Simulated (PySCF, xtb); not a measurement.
Homolysis of single bonds, series C Br-OH. All species are isolated molecules in the gas phase. One relaxed conformer stands for each flexible species; it need not be the lowest. Strings in code marks are SMILES.

Quantity: homolytic bond dissociation enthalpy at 298 K (no spin–orbit term), in eV. Thermal and zero-point terms are GFN2-xTB rigid-rotor harmonic values (xtb).

Level 1: B3LYP/3-21G // PBE-D3(BJ)/def2-TZVP (PySCF)
Level 2: M06-2X/6-31G* // PBE-D3(BJ)/def2-TZVP (PySCF)
Level 3: PBE/6-31G* // PBE-D3(BJ)/def2-TZVP (PySCF)
Level 4: HF/STO-3G // PBE-D3(BJ)/def2-TZVP (PySCF)

```
species                                                        level 1  level 2  level 3  level 4
-------------------------------------------------------------  -------  -------  -------  -------
O–C bond of `OC(O)(O)O`, giving `O[C](O)O` and `[OH]`             4.61     4.96     4.82     2.92
Br–C bond of `BrC(Br)(Br)Br`, giving `Br[C](Br)Br` and `[Br]`     2.24     2.15     2.33     1.43
```
